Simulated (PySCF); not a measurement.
Isomers of C4H12Si.

All values: PBE0/pcSseg-1 (PySCF) at GFN2-xTB geometries, gas phase, one conformer each. Dipoles and anisotropies that the point group forbids are given as zero.

Problem. Rank by the highest Hirshfeld charge on any atom, lowest value first.
A. `[CH3:1][CH2:2][CH2:3][SiH2:4][CH3:5]` with C1–C2–C3–Si4 -179°, C2–C3–Si4–C5 -63°
B. `CC(C)(C)[SiH3]`
C. tetramethylsilane (`C[Si](C)(C)C`)

Solution. B (+0.305 e), A (+0.345 e), C (+0.421 e).

Problem. Rank by the lowest Hirshfeld charge on any atom, lowest value first.
A. `[CH3:1][CH2:2][SiH2:3][CH2:4][CH3:5]` with C1–C2–Si3–C4 -176°, C2–Si3–C4–C5 70°
B. `[CH3:1][CH2:2][CH2:3][SiH2:4][CH3:5]` with C1–C2–C3–Si4 -179°, C2–C3–Si4–C5 -63°
C. `CC(C)(C)[SiH3]`

Solution. B (-0.213 e), A (-0.157 e), C (-0.119 e).

Problem. Rank by LUMO energy, highest first.
A. `[CH3:1][CH2:2][CH2:3][SiH2:4][CH3:5]` with C1–C2–C3–Si4 -179°, C2–C3–Si4–C5 -63°
B. tetramethylsilane, `C[Si](C)(C)C`
C. `CC(C)(C)[SiH3]`

Solution. A (1.29 eV), B (1.16 eV), C (0.81 eV).

All values together:

```tsv
SMILES	μ (D)	HOMO (eV)	LUMO (eV)	lowest IAO charge (e)	highest IAO charge (e)	lowest Hirshfeld charge (e)	highest Hirshfeld charge (e)
CC(C)(C)[SiH3]	0.58	-7.95	0.81	-0.413 (C)	+0.579 (Si)	-0.119 (C)	+0.305 (Si)
CC[SiH2]CC	0.62	-8.04	1.17	-0.532 (C)	+0.753 (Si)	-0.157 (C)	+0.341 (Si)
C[Si](C)(C)C	0.00	-8.36	1.16	-0.723 (C)	+1.085 (Si)	-0.219 (C)	+0.421 (Si)
CCC[SiH2]C	0.62	-8.21	1.29	-0.717 (C)	+0.765 (Si)	-0.213 (C)	+0.345 (Si)
```

Conformers: `[CH3:1][CH2:2][SiH2:3][CH2:4][CH3:5]` with C1–C2–Si3–C4 -176°, C2–Si3–C4–C5 70°; `[CH3:1][CH2:2][CH2:3][SiH2:4][CH3:5]` with C1–C2–C3–Si4 -179°, C2–C3–Si4–C5 -63°.

Timing: 4 timed runs behind this (PBE0/pcSseg-1 NMR shielding; inputs of 17 atoms) needed 15 to 22 s of wall time each, on one thread of Arm Neoverse V1 (where recorded). Some hosts were shared with other jobs, which can slow a run.
